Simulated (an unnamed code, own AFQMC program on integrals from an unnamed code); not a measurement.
# Atomization energy of C$_{2}$H$_{6}$AlBrO, singlet, worked out

```xyz
11

C    -0.8915   -0.1398   -1.4410
C    -0.2779   -0.7212   -0.1686
Al    0.7200    0.4909    0.9807
O     1.4112   -0.0987    2.4158
Br    0.9954    2.6853    0.4673
H    -0.1268    0.2921   -2.1056
H    -1.4326   -0.9053   -2.0207
H    -1.6072    0.6677   -1.2201
H     0.4094   -1.5540   -0.4078
H    -1.0553   -1.1810    0.4694
H     1.9205    0.4071    3.0512
```

Basis def2-SVP. Only valence electrons are correlated. Integrals, coupled cluster, full CI and functionals: unnamed code; the random walks run on the same integrals in our own AFQMC program. The CISD trial takes its coefficients from CCSD amplitudes. Released means that phaseless walkers are propagated on without the constraint, phases kept. Error bars are statistical, one sigma. No spin–orbit coupling.

Total energies in eV. CBS is CCSD(T) at the limit of def2-TZVPP/QZVPP (extrapolated itself); the highest rung of each member is named.

Cautions: inner d shell frozen; no relativity below Rb; no spin-orbit coupling; C₂H₆AlBrO (singlet): the released value is read at 0.90 1/Eh with a noise of 13 meV, more than in the cases checked (meV from the phaseless value at times in 1/Eh: -2 ± 9 at 0.21, -8 ± 10 at 0.42, -12 ± 13 at 0.63, 15 ± 13 at 0.90).

```
            member  count  CCSD(T)/def2-SVP  highest rung in def2-SVP           which  CCSD(T)/CBS
       C (triplet)     +2        -1026.2885                -1026.2976             FCI   -1028.3149
      Al (doublet)     +1        -6580.6238                -6580.6306             FCI   -6583.4221
       O (triplet)     +1        -2036.4313                -2036.4367             FCI   -2040.9924
      Br (doublet)     +1       -69993.0138               -69993.0230             FCI  -70005.1209
       H (doublet)     +6          -13.5861                  -13.5861             FCI     -13.6059
C₂H₆AlBrO, singlet     -1       -80784.6155      -80784.6737 ± 0.0126  released AFQMC  -80810.5038
```

Problem. Work out the best estimate of the atomization energy: the CCSD(T)/CBS difference plus the step from CCSD(T) to the highest rung.

Solution. Sums with the counts: CCSD(T)/CBS 42.7032 eV, highest rung 40.4716 eV, CCSD(T)/def2-SVP 40.4530 eV. The step is 40.4716 − 40.4530 = 0.0186 eV, so the best estimate is 42.7032 + (0.0186) = 42.7218 eV = 985.2 kcal/mol, with sampling noise 0.013 eV. The step is under twice that noise, so its sign is open. The basis set is worth 2.250 eV of it. Zero-point, core-correlation and spin–orbit terms aren't in it. Past Ne the Hartree–Fock part of each CBS total tends to overshoot, since the cores don't follow the formula; that largely cancels in the difference.

Best estimates are given only where the step beyond CCSD(T) is under 0.3 eV and no member's determinant is very poor (T1 over 0.05, or 0.07 for open shells, ⟨S²⟩ too high by 0.3, two states mixed), so the hardest cases are missing from such tables.

Each member of a difference takes its own highest rung, so a best estimate needn't equal the limit plus the step of one row. Released energies are given only where the last usable release times agree within the noise; a slower fall can still hide under it.

Run times on AMD EPYC 7R13 (Zen 3): PBE/def2-SVP in the unnamed code, 6 s on one thread; CCSD(T)/def2-SVP in the unnamed code, 6 s on one NVIDIA H100 GPU, with one thread. The hosts and some GPUs were shared, so the times are rough. The unnamed code was a development build.
